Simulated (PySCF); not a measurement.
**One shape, several levels: C6H12 (2-methyl-1-pentene)**

Wanted: a comparison of 5 runs (PBE/6-31G*, PBE0/6-31G*, SVWN5/6-31G*, TPSS/6-31G*, revPBE/6-31G*) of C6H12 (2-methyl-1-pentene). 

Program for the calculation: PySCF 2.14.0.

## 1. The structure to begin with

C6H12 has 18 atoms, charge 0, and is taken as a singlet. SMILES: `C=C(C)CCC`. Geometry: relaxed at PBE0-D4/def2-TZVP. This is one conformer, not always the lowest.

Some bond lengths: C1–C2 1.330 Å, C2–C3 1.497 Å, C2–C4 1.501 Å, C4–C5 1.527 Å, C5–C6 1.518 Å, C1–H7 1.085 Å, C1–H8 1.085 Å, C3–H9 1.091 Å, C3–H10 1.095 Å, C3–H11 1.094 Å, C4–H12 1.094 Å, C4–H13 1.099 Å, C5–H14 1.095 Å, C5–H15 1.095 Å, C6–H16 1.092 Å, C6–H17 1.094 Å. Some angles: C1–C2–C3 121.8°, C1–C2–C4 121.5°, C3–C2–C4 116.7°, C2–C4–C5 114.1°, C4–C5–C6 112.3°, C2–C1–H7 121.6°, C2–C1–H8 121.4°, C2–C3–H9 111.5°, C2–C3–H10 110.7°, C2–C3–H11 111.4°.

## 2. A single-point energy at PBE/6-31G(d) (spherical functions) (run 1)

Input file run.py:

```python
# 2-methyl-1-pentene
from pyscf import gto, dft

molecule = gto.M(
    atom='''
C     -2.125600     0.536200     0.996930
C     -1.015930    -0.164590     0.784520
C     -0.376360    -0.975490     1.867760
C     -0.343950    -0.182160    -0.557100
C      1.049140     0.442910    -0.565910
C      1.671520     0.442260    -1.950930
H     -2.611640     0.550520     1.966590
H     -2.585750     1.118240     0.205560
H     -0.964880    -0.951420     2.785600
H     -0.264360    -2.019450     1.555830
H      0.628150    -0.608980     2.099870
H     -0.974660     0.340120    -1.283240
H     -0.261340    -1.221410    -0.903740
H      1.702550    -0.096780     0.126800
H      0.979490     1.468440    -0.187690
H      2.666190     0.893660    -1.943670
H      1.056380     1.003940    -2.659530
H      1.771060    -0.576010    -2.337670
''',
    basis='6-31g*',
    verbose=3,
    max_memory=1860,
)

mf = dft.RKS(molecule, xc='pbe')
mf.conv_tol = 1e-10
mf.grids.level = 5
mf.kernel()
if not mf.converged:
    mf = mf.newton().run(mf.mo_coeff, mf.mo_occ)

e_tot = mf.e_tot
print('E(%s) = %.9f' % ('PBE', e_tot))
```

The run is started by

```console
$ OMP_NUM_THREADS=1 python run.py
```

The program printed:

```text
converged SCF energy = -235.496090885577
E(PBE) = -235.496090886
```

It took 43 s on 1 thread of Intel Xeon at 2.70GHz, shared host; peak memory 0.59 GiB.

## 3. A single-point energy at PBE0/6-31G(d) (spherical functions) (run 2)

Input file calc.py:

```python
from pyscf import gto, dft

mol = gto.M(
    atom='''
C       -2.125600       0.536200       0.996930
C       -1.015930      -0.164590       0.784520
C       -0.376360      -0.975490       1.867760
C       -0.343950      -0.182160      -0.557100
C        1.049140       0.442910      -0.565910
C        1.671520       0.442260      -1.950930
H       -2.611640       0.550520       1.966590
H       -2.585750       1.118240       0.205560
H       -0.964880      -0.951420       2.785600
H       -0.264360      -2.019450       1.555830
H        0.628150      -0.608980       2.099870
H       -0.974660       0.340120      -1.283240
H       -0.261340      -1.221410      -0.903740
H        1.702550      -0.096780       0.126800
H        0.979490       1.468440      -0.187690
H        2.666190       0.893660      -1.943670
H        1.056380       1.003940      -2.659530
H        1.771060      -0.576010      -2.337670
''',
    max_memory=1860,
    verbose=4,
    basis='6-31g*',
)

ks = dft.RKS(mol, xc='pbe0')
ks.conv_tol = 1e-10
ks.grids.level = 5
ks.kernel()
if not ks.converged:
    ks = ks.newton().run(ks.mo_coeff, ks.mo_occ)

e_final = ks.e_tot
print('E(%s) = %.9f' % ('PBE0', e_final))
```

The run is started by

```console
$ OMP_NUM_THREADS=1 python calc.py
```

The program printed:

```text
PySCF version 2.14.0

[... 85 lines left out ...]
converged SCF energy = -235.547509593601
E(PBE0) = -235.547509594
```

Run time: 45 s. Hardware: 1 thread of Intel Xeon at 2.70GHz, shared host; peak memory 0.59 GiB.

Runs 3 to 4 aren't shown in full; the table further down has their settings and results.

## 4. The energy at revPBE/6-31G(d) (spherical functions) (run 5)

Input file run.py:

```python
# 2-methyl-1-pentene
from pyscf import gto, dft

system = gto.Mole()
system.atom = [
    ('C', (-2.125600, 0.536200, 0.996930)),
    ('C', (-1.015930, -0.164590, 0.784520)),
    ('C', (-0.376360, -0.975490, 1.867760)),
    ('C', (-0.343950, -0.182160, -0.557100)),
    ('C', (1.049140, 0.442910, -0.565910)),
    ('C', (1.671520, 0.442260, -1.950930)),
    ('H', (-2.611640, 0.550520, 1.966590)),
    ('H', (-2.585750, 1.118240, 0.205560)),
    ('H', (-0.964880, -0.951420, 2.785600)),
    ('H', (-0.264360, -2.019450, 1.555830)),
    ('H', (0.628150, -0.608980, 2.099870)),
    ('H', (-0.974660, 0.340120, -1.283240)),
    ('H', (-0.261340, -1.221410, -0.903740)),
    ('H', (1.702550, -0.096780, 0.126800)),
    ('H', (0.979490, 1.468440, -0.187690)),
    ('H', (2.666190, 0.893660, -1.943670)),
    ('H', (1.056380, 1.003940, -2.659530)),
    ('H', (1.771060, -0.576010, -2.337670)),
]
system.charge = 0
system.max_memory = 1860
system.basis = '6-31g*'
system.verbose = 3
system.build()

mf = dft.RKS(system, xc='revpbe')
mf.conv_tol = 1e-10
mf.grids.level = 5
mf.kernel()
if not mf.converged:
    mf = mf.newton().run(mf.mo_coeff, mf.mo_occ)

etot = mf.e_tot
print('Final energy', etot)
```

The run is started by

```console
$ OMP_NUM_THREADS=1 python run.py
```

The program printed:

```text
converged SCF energy = -235.762653913749
Final energy -235.76265391374912
```

It took 44 s on 1 thread of Intel Xeon at 2.70GHz, shared host; peak memory 0.59 GiB.

## 5. The series

| run | level | energy (Eh) | dipole moment (D) | HOMO energy (eV) | LUMO energy (eV) | wall time |
| --- | --- | --- | --- | --- | --- | --- |
| 1 | PBE/6-31G* (spherical functions) | -235.496091 | 0.57 | -5.58 | 0.03 | 43 s |
| 2 | PBE0/6-31G* (spherical functions) | -235.547510 | 0.54 | -6.76 | 1.06 | 45 s |
| 3 | SVWN5/6-31G* (spherical functions) | -233.580347 | 0.60 | -5.70 | -0.14 | 25 s |
| 4 | TPSS/6-31G* (spherical functions) | -235.885644 | 0.53 | -5.63 | 0.19 | 85 s |
| 5 | revPBE/6-31G* (spherical functions) | -235.762654 | 0.56 | -5.53 | 0.10 | 44 s |

## 6. Results

```
            quantity          value
 run 5: total energy  -235.76265 Eh
run 5: dipole moment         0.56 D
  run 5: HOMO energy       -5.53 eV
  run 5: LUMO energy        0.10 eV
run 5: HOMO–LUMO gap        5.63 eV
```

**Reading.** The dipole moment (its size) runs from 0.53 D (TPSS/6-31G*) to 0.60 D (SVWN5/6-31G*). The HOMO–LUMO gap runs from 5.55 eV (SVWN5/6-31G*) to 7.83 eV (PBE0/6-31G*). Totals of different functionals can't be ranked against each other. All runs together took 4 min, the longest 85 s.
